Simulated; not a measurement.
# C5H8: the cost of one run

The runs use an electronic-structure code, Gaussian basis; the settings change from run to run.

## Step 1: The geometry

The geometry comes from an earlier relaxation with PBE0-D4 in a triple-zeta def2 set; it is a stationary point, not always the lowest conformer.

SMILES `C=C/C=C\C`, 13 atoms, charge 0, spin multiplicity 1.

Atoms are counted from 1 here; the program's logs count them from 0.

Bond lengths: C1–C2 1.333 Å, C1–H6 1.085 Å, C1–H7 1.083 Å, C2–C3 1.448 Å, C2–H8 1.086 Å, C3–C4 1.337 Å, C3–H9 1.088 Å, C4–C5 1.489 Å, C4–H10 1.087 Å, C5–H11 1.095 Å, C5–H12 1.095 Å, C5–H13 1.089 Å. Angles: C2–C1–H6 121.3°, C2–C1–H7 121.7°, H6–C1–H7 117.1°, C1–C2–C3 123.6°, C1–C2–H8 118.6°, C3–C2–H8 117.8°, C2–C3–C4 126.7°, C2–C3–H9 115.5°, C4–C3–H9 117.9°, C3–C4–C5 127.5°, C3–C4–H10 117.2°, C5–C4–H10 115.3°, C4–C5–H11 110.6°, C4–C5–H12 110.6°, C4–C5–H13 113.1°, H11–C5–H12 106.4°, H11–C5–H13 107.9°, H12–C5–H13 107.9°.

Geometry (Å):

```
C    -0.0878    1.0913   -2.2237
C     0.1904    0.4877   -1.0679
C    -0.8104    0.1586   -0.0746
C    -0.6010   -0.4428    1.1013
C     0.6970   -0.9104    1.6605
H    -1.1039    1.3721   -2.4823
H     0.6864    1.3229   -2.9448
H     1.2224    0.2259   -0.8530
H    -1.8306    0.4369   -0.3289
H    -1.4693   -0.6162    1.7326
H     0.6609   -1.9842    1.8708
H     0.9058   -0.4151    2.6145
H     1.5402   -0.7266    0.9955
```

## Step 2: wPBEh/cc-pVTZ

Set apart from the defaults: atoms shaken by 0.03 Å.

Input file in.yaml:

```yaml
crystal:
  periodic: [false, false, false]
  atoms:
    - {symbol: C, position_ang: [-0.138769, 1.085086, -2.250442]}
    - {symbol: C, position_ang: [0.171650, 0.494917, -1.099096]}
    - {symbol: C, position_ang: [-0.817351, 0.145176, -0.111128]}
    - {symbol: C, position_ang: [-0.585033, -0.405745, 1.042862]}
    - {symbol: C, position_ang: [0.744420, -0.845791, 1.651996]}
    - {symbol: H, position_ang: [-1.086357, 1.388339, -2.477795]}
    - {symbol: H, position_ang: [0.720334, 1.339679, -2.935419]}
    - {symbol: H, position_ang: [1.234136, 0.155123, -0.796479]}
    - {symbol: H, position_ang: [-1.823776, 0.457365, -0.344000]}
    - {symbol: H, position_ang: [-1.468312, -0.648895, 1.705035]}
    - {symbol: H, position_ang: [0.627396, -1.987269, 1.888541]}
    - {symbol: H, position_ang: [0.869996, -0.412050, 2.585868]}
    - {symbol: H, position_ang: [1.516720, -0.735234, 1.029379]}
basis:
  gaussian: {orbitals: cc-pVTZ}
hamiltonian: {xc: {name: wPBEh}}
output: {forces: true}
```

Command:

```console
dft run in.yaml --threads 4 --pin off --events-out ev --progress --plain --max-ram 10444MiB
```

What time and memory should one allow on 4 threads of Arm Neoverse V2, shared host?

About 3.7 s, with a peak of 0.73 GiB.
